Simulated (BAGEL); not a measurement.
**ROHF/6-31G(d) (density fitting with qzvpp-jkfit, spherical functions) run of C4H4O− (SMILES [O-][C]1C=CC1)**

Aim: the energy change on altering one bond length of C4H4O− at ROHF/6-31G* (density fitting with qzvpp-jkfit, spherical functions), from 2 runs. 

The results are computed with BAGEL 1.2.2.

3 further runs of the same task are left out: 2 that didn't finish, 1 set aside as unsound or not needed. Runs told in other sessions of the task aren't counted.

### 1 The molecule

C4H4O−: 9 atoms, total charge -1, spin state doublet. SMILES: `[O-][C]1C=CC1`. Geometry: relaxed at GFN2-xTB.

Bond lengths: O1–C2 1.258 Å, C2–C3 1.403 Å, C3–C4 1.402 Å, C2–C5 1.561 Å, C4–C5 1.510 Å, C3–H6 1.085 Å, C4–H7 1.077 Å, C5–H8 1.098 Å, C5–H9 1.098 Å. Some angles: O1–C2–C3 138.6°, O1–C2–C5 131.6°, C3–C2–C5 89.8°, C2–C3–C4 94.3°, C3–C4–C5 91.9°, C2–C5–C4 84.1°, C2–C3–H6 133.4°, C4–C3–H6 132.4°, C3–C4–H7 135.7°, C5–C4–H7 132.0°.

### 2 A single-point energy at ROHF/6-31G(d) (density fitting with qzvpp-jkfit, spherical functions)

File hf.json:

```json
{ "bagel": [

{
  "title": "molecule",
  "basis": "6-31gs.json",
  "df_basis": "qzvpp-jkfit",
  "angstrom": true,
  "geometry": [
    { "atom": "O", "xyz": [       1.346460,      -1.258470,       1.349300 ] },
    { "atom": "C", "xyz": [       0.701210,      -0.499250,       0.580690 ] },
    { "atom": "C", "xyz": [       0.935990,       0.616050,      -0.238060 ] },
    { "atom": "C", "xyz": [      -0.401030,       0.728860,      -0.645970 ] },
    { "atom": "C", "xyz": [      -0.804770,      -0.475160,       0.170570 ] },
    { "atom": "H", "xyz": [       1.822040,       1.199450,      -0.466380 ] },
    { "atom": "H", "xyz": [      -0.943000,       1.337270,      -1.350910 ] },
    { "atom": "H", "xyz": [      -1.145670,      -1.355030,      -0.390690 ] },
    { "atom": "H", "xyz": [      -1.511220,      -0.293720,       0.991460 ] }
  ]
},

{ "title": "rohf", "charge": -1, "nopen": 1 },

{ "title": "print", "file": "orbitals.molden", "orbitals": true }

]}
```

The basis set 6-31G* is read from a file made from the Basis Set Exchange's data (not shown).

Launch:

```sh
$ BAGEL_NUM_THREADS=1 BAGEL hf.json > hf.out
```

The log of the run:

```text
* using 1 threads per process

  ===============================================================
  ===============================================================

  *** Geometry ***

  { "atom" : "O", "xyz" : [      2.544441,     -2.378164,      2.549807 ] },
  { "atom" : "C", "xyz" : [      1.325095,     -0.943446,      1.097345 ] },
  { "atom" : "C", "xyz" : [      1.768765,      1.164166,     -0.449868 ] },
  { "atom" : "C", "xyz" : [     -0.757837,      1.377346,     -1.220706 ] },
  { "atom" : "C", "xyz" : [     -1.520795,     -0.897922,      0.322331 ] },
  { "atom" : "H", "xyz" : [      3.443157,      2.266632,     -0.881330 ] },
  { "atom" : "H", "xyz" : [     -1.782012,      2.527074,     -2.552850 ] },
  { "atom" : "H", "xyz" : [     -2.165003,     -2.560636,     -0.738297 ] },
  { "atom" : "H", "xyz" : [     -2.855792,     -0.555050,      1.873588 ] },

  Number of auxiliary basis functions:      449

  Since a DF basis is specified, we compute 2- and 3-index integrals:
    o Being stored without compression. Storage requirement is 0.022 GB

  Number of basis functions:       78
  Number of electrons      :       36

    * METHOD: MOLECULE                             0.21

  *** Open-shell HF ***

  === Nuclear Repulsion ===
   151.5264961026

      * DIIS with orbital gradients will be used.

  === ROHF iteration (6-31gs.json) ===
      0       -228.29108018          0.04153916           0.11
      1       -228.45927393          0.02510495           0.12
      2       -228.50138460          0.01711584           0.11
      3       -228.53771596          0.00212607           0.11
      4       -228.53866898          0.00083558           0.11
      5       -228.53922749          0.00048465           0.11
      6       -228.53962722          0.00024922           0.11
      7       -228.53983756          0.00013291           0.11
      8       -228.53990339          0.00008765           0.11
      9       -228.53996341          0.00003658           0.11
     10       -228.53995840          0.00001736           0.11
     11       -228.53997021          0.00000930           0.11
     12       -228.53996914          0.00000229           0.11
     13       -228.53997147          0.00000093           0.11
     14       -228.53997182          0.00000039           0.11
     15       -228.53997187          0.00000017           0.11
     16       -228.53997193          0.00000008           0.11
     17       -228.53997194          0.00000004           0.11
     18       -228.53997195          0.00000002           0.11
     19       -228.53997195          0.00000001           0.11
    * SCF iteration converged.

    * S^2 (ROHF) is 0.7500

    * Permanent dipole moment:
           (    0.919273,    -0.516380,     0.687599) a.u.

    * METHOD: ROHF                                 2.40

    * METHOD: PRINT                                0.01

  ===============================================================
```

Run time: 2.8 s. Hardware: 1 thread of Arm Neoverse V2, shared host.

### 3 The distorted shape, same level

File calc.json:

```json
{ "bagel": [

{
  "title": "molecule",
  "basis": "6-31gs.json",
  "df_basis": "qzvpp-jkfit",
  "angstrom": true,
  "geometry": [
    { "atom": "O", "xyz": [       1.755542,      -0.202620,       2.022816 ] },
    { "atom": "C", "xyz": [       1.110292,       0.556600,       1.254206 ] },
    { "atom": "C", "xyz": [       1.345072,       1.671900,       0.435456 ] },
    { "atom": "C", "xyz": [       0.008052,       1.784710,       0.027546 ] },
    { "atom": "C", "xyz": [      -0.395688,       0.580690,       0.844086 ] },
    { "atom": "H", "xyz": [       2.231122,       2.255300,       0.207136 ] },
    { "atom": "H", "xyz": [      -0.533918,       2.393120,      -0.677394 ] },
    { "atom": "H", "xyz": [      -1.145670,      -1.355030,      -0.390690 ] },
    { "atom": "H", "xyz": [      -1.102138,       0.762130,       1.664976 ] }
  ]
},

{
  "title": "rohf",
  "charge": -1,
  "nopen": 1
},

{
  "title": "print",
  "file": "orbitals.molden",
  "orbitals": true
}

]}
```

The basis set 6-31G* is read from a file made from the Basis Set Exchange's data (not shown).

Launch:

```sh
$ BAGEL_NUM_THREADS=1 BAGEL calc.json > calc.out
```

The log of the run:

```text
* using 1 threads per process

  ===============================================================
  ===============================================================

  *** Geometry ***

  { "atom" : "O", "xyz" : [      3.317494,     -0.382896,      3.822568 ] },
  { "atom" : "C", "xyz" : [      2.098148,      1.051822,      2.370106 ] },
  { "atom" : "C", "xyz" : [      2.541818,      3.159433,      0.822893 ] },
  { "atom" : "C", "xyz" : [      0.015216,      3.372613,      0.052054 ] },
  { "atom" : "C", "xyz" : [     -0.747742,      1.097345,      1.595091 ] },
  { "atom" : "H", "xyz" : [      4.216210,      4.261899,      0.391430 ] },
  { "atom" : "H", "xyz" : [     -1.008959,      4.522341,     -1.280089 ] },
  { "atom" : "H", "xyz" : [     -2.165003,     -2.560636,     -0.738297 ] },
  { "atom" : "H", "xyz" : [     -2.082739,      1.440217,      3.146349 ] },

  Number of auxiliary basis functions:      449

  Since a DF basis is specified, we compute 2- and 3-index integrals:
    o Being stored without compression. Storage requirement is 0.022 GB

  Number of basis functions:       78
  Number of electrons      :       36

    * METHOD: MOLECULE                             0.21

  *** Open-shell HF ***

  === Nuclear Repulsion ===
   148.1710907368

      * DIIS with orbital gradients will be used.

  === ROHF iteration (6-31gs.json) ===
      0       -228.16420070          0.04019486           0.12
      1       -228.30798987          0.02807773           0.12
      2       -228.35209275          0.02138167           0.12
      3       -228.40425322          0.00267611           0.12
      4       -228.40835728          0.00158308           0.12
      5       -228.41225054          0.00132823           0.12
      6       -228.41602837          0.00083969           0.12
      7       -228.41767626          0.00060743           0.12
      8       -228.41840572          0.00029946           0.12
      9       -228.41878606          0.00014433           0.12
     10       -228.41890718          0.00010538           0.12
     11       -228.41901609          0.00006967           0.12
     12       -228.41895874          0.00002521           0.12
     13       -228.41899009          0.00001024           0.12
     14       -228.41899947          0.00000429           0.12
     15       -228.41900196          0.00000224           0.12
     16       -228.41900143          0.00000097           0.12
     17       -228.41900128          0.00000046           0.12
     18       -228.41900125          0.00000025           0.12
     19       -228.41900119          0.00000013           0.12
     20       -228.41900121          0.00000007           0.12
     21       -228.41900121          0.00000004           0.12
     22       -228.41900122          0.00000002           0.12
     23       -228.41900123          0.00000001           0.12
     24       -228.41900123          0.00000001           0.12
    * SCF iteration converged.

    * S^2 (ROHF) is 0.7500

    * Permanent dipole moment:
           (   -0.246074,    -1.879846,     0.427292) a.u.

    * METHOD: ROHF                                 3.05

    * METHOD: PRINT                                0.01

  ===============================================================
```

Wall time 3.6 s (1 thread of Arm Neoverse V2, shared host).

### 4 What came out

At ROHF/6-31G* (density fitting with qzvpp-jkfit, spherical functions):

| quantity | value |
| --- | --- |
| first shape: total energy | -228.53997 Eh |
| first shape: ⟨S²⟩ | 0.750 |
| distorted shape: total energy | -228.41900 Eh |
| distorted shape: ⟨S²⟩ | 0.750 |
| energy change with the C5–H8 bond stretched from 1.098 to 2.415 Å | 3.292 eV |

With the C5–H8 bond stretched from 1.098 to 2.415 Å the energy rises by 3.29 eV (76 kcal/mol). The first shape isn't relaxed at this level, so the change isn't measured from a minimum.
